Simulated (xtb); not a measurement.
CH5O, charge +1, quintet, geometry from GFN2-xTB of the parent state (a higher spin typed on purpose: for a closed-shell molecule this is an excited state); xtb with GFN0-xTB.

xtb was given this input:
```
$ xtb mol.xyz --gfn 0 --chrg 1 --uhf 4 --json

# file mol.xyz
7

C     -0.01927668     0.75112854     0.00090995
O     -0.01945091    -0.71002909     0.07309383
H     -1.05393514     1.08479565     0.06211764
H      0.89956319    -1.05604335     0.06619891
H      0.52546643     1.12435414     0.86667889
H      0.43988827     1.11244731    -0.91822338
H     -0.53971541    -1.09209225    -0.66698245
```

What the program printed (banner, timings and long lists left out):

```
   ID    Z sym.   atoms
    1    6 C      1
    2    8 O      2
    3    1 H      3-7

           -------------------------------------------------
          |                Calculation Setup                |
           -------------------------------------------------

           -------------------------------------------------
          |                 G F N 0 - x T B                 |
           -------------------------------------------------

          ...................................................
          :                      SETUP                      :
          :.................................................:
          :  # basis functions                  18          :
          :  # atomic orbitals                  18          :
          :  # shells                           14          :
          :  # electrons                        14          :
          :  electronic temp.          300.0000000     K    :
          :  accuracy                    1.0000000          :
          :  -> integral cutoff          0.2500000E+02      :
          :  -> integral neglect         0.1000000E-07      :
          ...................................................

         :::::::::::::::::::::::::::::::::::::::::::::::::::::
         ::                     SUMMARY                     ::
         :::::::::::::::::::::::::::::::::::::::::::::::::::::
         :: total energy              -5.829238313883 Eh    ::
         :: gradient norm              0.070135738131 Eh/a0 ::
         :: HOMO-LUMO gap              0.785983456399 eV    ::
         ::.................................................::
         :: H0 energy                 -7.294179065175 Eh    ::
         :: repulsion energy           0.090915081515 Eh    ::
         :: electrostat energy         1.384055025451 Eh    ::
         :: -> Gsolv                   0.000000000000 Eh    ::
         ::    -> Gsasa                0.000000000000 Eh    ::
         ::    -> Gshift               0.000000000000 Eh    ::
         :: dispersion energy         -0.000486927808 Eh    ::
         :: short-range corr.         -0.009542427867 Eh    ::
         :: add. restraining           0.000000000000 Eh    ::
         :: total charge               1.000000000000 e     ::
         :::::::::::::::::::::::::::::::::::::::::::::::::::::

           -------------------------------------------------
          |                Property Printout                |
[...]
        17                          0.2737608               7.4494
        18                          0.3429990               9.3335
      -------------------------------------------------------------
                  HL-Gap            0.0288844 Eh            0.7860 eV
             Fermi-level            0.0000000 Eh            0.0000 eV

     #   Z          covCN         q      C6AA      α(0)
     1   6 C        3.617    -0.287    30.053     7.990
     2   8 O        2.448    -0.374    20.124     6.072
     3   1 H        0.925     0.313     0.672     1.282
     4   1 H        0.803     0.375     0.534     1.148
     5   1 H        0.925     0.313     0.672     1.282
     6   1 H        0.925     0.286     0.751     1.355
     7   1 H        0.803     0.375     0.534     1.148

 Mol. C6AA /au·bohr⁶  :        193.173138
 Mol. C8AA /au·bohr⁸  :       4004.670451
 Mol. α(0) /au        :         20.277985

Wiberg/Mayer (AO) data.
largest (>0.10) Wiberg bond orders for each atom

 ---------------------------------------------------------------------------
     #   Z sym  total        # sym  WBO       # sym  WBO       # sym  WBO
 ---------------------------------------------------------------------------
     1   6 C    3.652 --     2 O    1.017     6 H    0.910     5 H    0.748
                             3 H    0.748     4 H    0.115     7 H    0.115
     2   8 O    2.928 --     1 C    1.017     7 H    0.847     4 H    0.847
     3   1 H    1.273 --     1 C    0.748     5 H    0.261     6 H    0.167
     4   1 H    1.277 --     2 O    0.847     7 H    0.279     1 C    0.115
     5   1 H    1.273 --     1 C    0.748     3 H    0.261     6 H    0.167
     6   1 H    1.339 --     1 C    0.910     5 H    0.167     3 H    0.167
     7   1 H    1.277 --     2 O    0.847     4 H    0.279     1 C    0.115
 ---------------------------------------------------------------------------

Topologies differ in total number of bonds
Writing topology from bond orders to xtbtopo.mol

 dipole moment from electron density (au)
     X       Y       Z
  -0.2139  -1.5957   0.4984  total (Debye):    4.284

           -------------------------------------------------
          | TOTAL ENERGY               -5.829238313883 Eh   |
          | GRADIENT NORM               0.070135738131 Eh/α |
          | HOMO-LUMO GAP               0.785983456399 eV   |
           -------------------------------------------------

normal termination of xtb
```
